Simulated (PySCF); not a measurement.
# CF2O: levels of theory, part 2 of 4

The task, for CF2O: compare levels of theory; the runs are relaxation, vibrations and intensities, relaxation with MP2, vibrations with MP2 and relaxation with CCSD(T).

PySCF 2.14.0; relaxation, HF, def2-tzvpp, and further levels as typed in the inputs.

### Step 3. Vibrations and intensities: vibrations and intensities, HF, def2-tzvpp

It takes the final geometry of step 2.

The input, run.py:

```python
from pyscf import gto, scf
from pyscf.hessian import thermo
import numpy as np
mol = gto.M(atom="mol.xyz", basis="def2-tzvpp", verbose=4)
mf = scf.RHF(mol).run(conv_tol=1e-9)
mol.verbose = 0; x = mol.atom_coords(); n = x.size; h = np.zeros((n, n + 3))
def point(d):
    m = mol.set_geom_(x + d.reshape(-1, 3), unit="Bohr", inplace=False); s = scf.RHF(m)
    s.run(mf.make_rdm1(), conv_tol=1e-10); g = s.nuc_grad_method()
    return np.append(g.kernel(), s.dip_moment(unit="AU", verbose=0))
for k in range(n): d = np.zeros(n); d[k] = 0.01; h[k] = (point(d) - point(-d)) / 0.02
H = (h[:, :n] + h[:, :n].T) / 2
f = thermo.harmonic_analysis(mol, H.reshape(mol.natm, 3, mol.natm, 3).transpose(0, 2, 1, 3))
print("harmonic vibrations: frequency (1/cm), infrared intensity (km/mol)")
for w, q in zip(f["freq_wavenumber"], f["norm_mode"]): t = q.ravel() @ h[:, n:]; print(f"  {w.real - w.imag:9.2f} {974.88 * t @ t:9.2f}")
```

Started as:

```bash
python run.py
```

The log of the run:

```text
[INPUT] num. atoms = 4
[INPUT] num. electrons = 32
[INPUT] charge = 0
[INPUT] spin (= nelec alpha-beta = 2S) = 0
[INPUT] symmetry False subgroup None
[INPUT] Mole.unit = angstrom
[INPUT] Symbol           X                Y                Z      unit          X                Y                Z       unit  Magmom
[INPUT]  1 C     -0.000143470000   0.000000000000  -0.004669660000 AA   -0.000271119007   0.000000000000  -0.008824378495 Bohr   0.0
[INPUT]  2 O      0.000193910000   0.000000000000   1.145684180000 AA    0.000366436793   0.000000000000   2.165029325447 Bohr   0.0
[INPUT]  3 F      1.039980000000   0.000000000000  -0.755374410000 AA    1.965277375025   0.000000000000  -1.427450756405 Bohr   0.0
[INPUT]  4 F     -1.040030440000   0.000000000000  -0.755640110000 AA   -1.965372692811   0.000000000000  -1.427952856636 Bohr   0.0

nuclear repulsion = 122.406146922312
number of shells = 44
number of NR pGTOs = 184
number of NR cGTOs = 124
basis = def2-tzvpp
ecp = {}

******** <class 'pyscf.scf.hf.RHF'> ********
method = RHF
initial guess = minao
damping factor = 0
level_shift factor = 0
DIIS = <class 'pyscf.scf.diis.CDIIS'>
diis_start_cycle = 1
diis_space = 8
diis_damp = 0
SCF conv_tol = 1e-09
SCF conv_tol_grad = None
SCF max_cycles = 50
direct_scf = True
direct_scf_tol = 1e-13
Set gradient conv threshold to 3.16228e-05
Initial guess from minao.
init E= -312.668643901996
  HOMO = -0.48324803161734  LUMO = 0.114044196712466  gap/eV = 16.25315
cycle= 1 E= -311.589891909607  delta_E= 1.08  |g|= 0.95  |ddm|= 1.78
  HOMO = -0.505374163704044  LUMO = 0.0869856039659886  gap/eV = 16.11893
cycle= 2 E= -311.690433742984  delta_E= -0.101  |g|= 0.651  |ddm|= 0.738
  HOMO = -0.566293030577704  LUMO = 0.157883809829558  gap/eV = 19.70586
cycle= 3 E= -311.755624816771  delta_E= -0.0652  |g|= 0.0646  |ddm|= 0.277
  HOMO = -0.54486342764514  LUMO = 0.162495894080973  gap/eV = 19.24823
cycle= 4 E= -311.756759877611  delta_E= -0.00114  |g|= 0.0294  |ddm|= 0.0509
  HOMO = -0.552380105093892  LUMO = 0.162459729179254  gap/eV = 19.45178
cycle= 5 E= -311.757029961822  delta_E= -0.00027  |g|= 0.00948  |ddm|= 0.0247
  HOMO = -0.553882634506493  LUMO = 0.162124115950648  gap/eV = 19.48354
cycle= 6 E= -311.757075592859  delta_E= -4.56e-05  |g|= 0.00457  |ddm|= 0.00914
  HOMO = -0.554633759361191  LUMO = 0.162268725342496  gap/eV = 19.50791
cycle= 7 E= -311.757088793229  delta_E= -1.32e-05  |g|= 0.001  |ddm|= 0.0066
  HOMO = -0.554880500301791  LUMO = 0.162311091348836  gap/eV = 19.51578
cycle= 8 E= -311.757089450758  delta_E= -6.58e-07  |g|= 0.000166  |ddm|= 0.00158
  HOMO = -0.554904371190232  LUMO = 0.162315026041788  gap/eV = 19.51653
cycle= 9 E= -311.757089465199  delta_E= -1.44e-08  |g|= 3.45e-05  |ddm|= 0.000216
  HOMO = -0.554908878184621  LUMO = 0.162314460129762  gap/eV = 19.51664
cycle= 10 E= -311.757089465804  delta_E= -6.05e-10  |g|= 6.44e-06  |ddm|= 4.32e-05
  HOMO = -0.554909631651532  LUMO = 0.16231451784115  gap/eV = 19.51666
Extra cycle  E= -311.757089465821  delta_E= -1.71e-11  |g|= 2.64e-06  |ddm|= 5.49e-06
converged SCF energy = -311.757089465821
harmonic vibrations: frequency (1/cm), infrared intensity (km/mol)
     644.15      6.45
     691.44     14.51
     889.11     65.37
    1096.06     60.41
    1438.93    481.36
    2148.26    634.37
```

It took 1.9 min on 4 threads of AMD EPYC 7R43 (Zen 3), shared host.

Harmonic frequencies from the force constants, with isotope-averaged masses (PySCF's default) and rigid motions projected out (i: imaginary):

| mode | cm⁻¹ | IR (km/mol) |
| --- | --- | --- |
| 1 | 644 | 6.5 |
| 2 | 691 | 14.5 |
| 3 | 889 | 65.4 |
| 4 | 1096 | 60.4 |
| 5 | 1439 | 481.4 |
| 6 | 2148 | 634.4 |

[end of part 2 of 4]
